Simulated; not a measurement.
Total energies of `CC1(F)C=C1`.

```tsv
atom	x (Å)	y (Å)	z (Å)
C1	-0.707	0.521	-0.959
C2	0.403	0.069	-0.060
F3	1.616	0.495	-0.607
C4	0.446	-1.163	0.727
C5	0.356	-0.052	1.396
H6	-0.583	0.100	-1.960
H7	-0.704	1.610	-1.050
H8	-1.672	0.204	-0.562
H9	0.531	-2.238	0.727
H10	0.315	0.453	2.348
```

Total charge 0; spin multiplicity 1. Geometry: relaxed with PBE0-D4/def2-TZVP. Basis def2-TZVPP, the Gaussian-basis code of the program.

RPA on PBE orbitals: Hartree–Fock energy of these orbitals -253.78160 Eh, correlation -1.42168 Eh (frozen core).

| functional | energy without D4 (Eh) | D4 term (kJ/mol) |
| --- | --- | --- |
| PBE | -254.98817 | -16.3 |
| BLYP | -255.20852 | -37.1 |
| r2SCAN | -255.15319 | -4.0 |
| B97M-V | -255.26120 | – |
| PBE0 | -255.00500 | -13.6 |
| r2SCAN0 | -255.12352 | -4.6 |
| BHLYP | -255.15195 | -17.8 |
| ωB97M-V | -255.19394 | – |
| B2PLYP | -255.09211 | – |
| PBE-QIDH | -254.96542 | – |

(1) Give the same for LDA (SPW92), revPBE, B3LYP, r2SCANh, HSE06 (plane-wave form), CAM-B3LYP, LC-ωPBE, ωB97X-V. (An estimate is asked.)

B3LYP takes the VWN-RPA correlation (the form of Gaussian; ORCA's B3LYP/G). HSE06 is the plane-wave form, built on full-range PBE exchange. The double hybrids freeze the cores in their second-order part.

## Answers

(1) Computed: 
```
             functional  energy without D4 (Eh)  D4 term (kJ/mol)
            LDA (SPW92)              -253.20587                 –
                 revPBE              -255.21379             -57.8
                  B3LYP              -255.29446             -26.1
                r2SCANh              -255.14091              -4.2
HSE06 (plane-wave form)              -254.99161             -12.5
              CAM-B3LYP              -255.17797             -13.4
                LC-ωPBE              -255.13169                 –
                ωB97X-V              -255.21291                 –
```

LC-ωPBE has ω = 0.4 bohr⁻¹.

Wall-clock times of runs on this molecule (10 atoms): LC-wPBE/def2-TZVPP single point, 3.8 s; PBE0-D4/def2-TZVPP single point, 4 s; wB97X-V/def2-TZVPP single point, 11 s; wB97M-V/def2-TZVPP single point, 17 s; PBE0-D4/def2-TZVP relaxation, 30 s; PBE0-D4/def2-TZVP vibrational analysis, 3.4 min. They ran on 2 threads of Arm Neoverse V1. The hosts were shared, so the times are rough. The program was a development build.
